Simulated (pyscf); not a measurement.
`[ZnH2]` + `[SH2]` → `[SH][ZnH]` + `[H][H]`, a four-centre exchange (singlet surface; H–Zn, H–S broken, S–Zn, H–H formed). Single points on ωB97X-D3(BJ)/def2-SVP structures (PySCF, gas phase). Energies in kcal/mol from the separated reactants.

Small-basis levels: PySCF, no dispersion term, spherical d functions. AM1 to PM7: differences of heats of formation from MOPAC, which are fitted to 298 K values and so differ in kind from electronic energies by zero-point and thermal terms. GFN2-xTB: tblite. 

| level | barrier | reaction energy |
|---|---|---|
| MP2/6-31G*+LANL2DZ | (withheld) | -25.0 |
| B3LYP/STO-3G | 12.1 | -35.0 |
| B3LYP/6-31G*+LANL2DZ | 16.0 | -20.5 |
| PBE/def2-SVP | 5.2 | -18.6 |
| GFN2-xTB | 22.7 | +7.9 |
| PM3 | (withheld) | -44.5 |
| PM6 | 6.4 | -67.6 |
| ωB97M-D3(BJ)/def2-TZVP | (withheld) | -18.1 |

Q: Some entries are withheld; supply them.

A: 
- MP2/6-31G*+LANL2DZ, barrier: 22.2
- PM3, barrier: -26.0
- ωB97M-D3(BJ)/def2-TZVP, barrier: 16.9

Against the last row the barrier runs from -42.9 (PM3) to +5.8 kcal/mol (GFN2-xTB). At PM3 this geometry lies under one side, so the entry may be no barrier of that level: it is a single point on another level's saddle. ωB97M-D3(BJ)/def2-TZVP has limits of its own. On the reactant side the descent ends in a complex, 6.9 kcal/mol under the separated species and 20.9 kcal/mol under the saddle at ωB97X-D3(BJ)/def2-TZVP. At ωB97X-D3(BJ)/def2-TZVP the barrier from the zero used here is 14.0 kcal/mol. One saddle was located; it need not be the lowest between these sides. In the def2 sets elements up to Kr have no core potential.
